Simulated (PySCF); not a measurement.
Molecule: `CCCCN`, C4H11N.

Geometry:
| atom | x (Å) | y (Å) | z (Å) |
| --- | --- | --- | --- |
| C1 | 2.370 | -0.215 | 0.050 |
| C2 | 0.933 | -0.699 | -0.051 |
| C3 | -0.085 | 0.336 | 0.406 |
| C4 | -1.527 | -0.127 | 0.279 |
| N5 | -2.443 | 0.881 | 0.775 |
| H6 | 2.628 | 0.056 | 1.086 |
| H7 | 3.084 | -0.985 | -0.280 |
| H8 | 2.535 | 0.680 | -0.573 |
| H9 | 0.809 | -1.618 | 0.549 |
| H10 | 0.713 | -0.992 | -1.093 |
| H11 | 0.098 | 0.616 | 1.457 |
| H12 | 0.049 | 1.264 | -0.182 |
| H13 | -1.709 | -0.434 | -0.775 |
| H14 | -1.661 | -1.042 | 0.884 |
| H15 | -2.385 | 1.719 | 0.198 |
| H16 | -3.406 | 0.558 | 0.704 |

Geometry PBE0-D3(BJ)/def2-SVP throughout; GIAO in PySCF 2.14, gas phase, one conformer, non-relativistic; equivalent atoms averaged; functional PBE0.

Q: How do the absolute shieldings σ depend on the basis set? (a selection of nuclei; ppm; last column core-seconds on 1 thread of an Arm Neoverse V1, shared host)

A: 
```csv
basis set,functions,C4,C3,C2,C1,N5,H13/H14,H11/H12,H6/H7/H8,H15/H16,core-s
STO-3G,36,191.4,205.4,208.8,214.4,283.6,31.25,31.66,31.85,33.06,2.7
6-31G,67,155.5,163.2,177.1,182.9,232.5,29.89,30.95,31.49,32.70,5.4
pcSseg-0,67,144.9,155.2,171.1,175.4,233.5,30.20,31.40,31.69,33.23,4.9
6-31G*,92,150.3,158.9,172.0,178.0,232.2,29.31,30.50,30.97,32.04,7.3
def2-SVP,125,149.4,156.9,171.3,177.8,237.0,28.90,30.17,30.49,31.44,10
cc-pVDZ,125,150.5,157.7,171.9,179.7,237.9,28.70,30.07,30.38,31.43,9.6
pcSseg-1,140,137.0,145.7,160.5,167.8,227.8,28.64,30.03,30.25,31.08,11
"6-311+G(2d,p)",201,140.2,147.7,162.6,170.8,225.8,28.81,30.19,30.57,31.34,20
aug-cc-pVDZ,214,150.0,156.5,170.5,179.3,234.0,28.64,30.02,30.37,31.03,21
def2-TZVP,221,138.7,146.9,161.9,170.2,228.5,28.79,30.14,30.53,31.36,24
IGLO-III,285,135.5,143.3,158.7,167.2,223.5,28.67,30.04,30.42,31.08,31
cc-pVTZ,304,140.1,148.1,162.8,171.0,228.4,28.62,29.99,30.34,31.09,35
```

Q: Which nucleus among those listed moves most, in ppm?

A: C3 (sp3 CH2): from 143.3 ppm with IGLO-III to 205.4 ppm with STO-3G. The smallest spread is 1.61 ppm, at H6/H7/H8. Proton shifts span only some 12 ppm, so a few tenths of a ppm matter as much there as several ppm in carbon.

Q: Taking the largest basis, cc-pVTZ (304 functions), as the yardstick, rank the others by their worst heavy-atom deviation.

A: def2-TZVP 1.5 ppm (221 functions), 6-311+G(2d,p) 2.5 ppm (201 functions), pcSseg-1 3.3 ppm (140 functions), IGLO-III 4.9 ppm (285 functions), pcSseg-0 8.3 ppm (67 functions), def2-SVP 9.3 ppm (125 functions), aug-cc-pVDZ 9.9 ppm (214 functions), cc-pVDZ 10.3 ppm (125 functions), 6-31G* 10.8 ppm (92 functions), 6-31G 15.4 ppm (67 functions), STO-3G 57.3 ppm (36 functions).

A small basis that lands close on one nucleus may do so by chance; judge by the trend and by all nuclei.
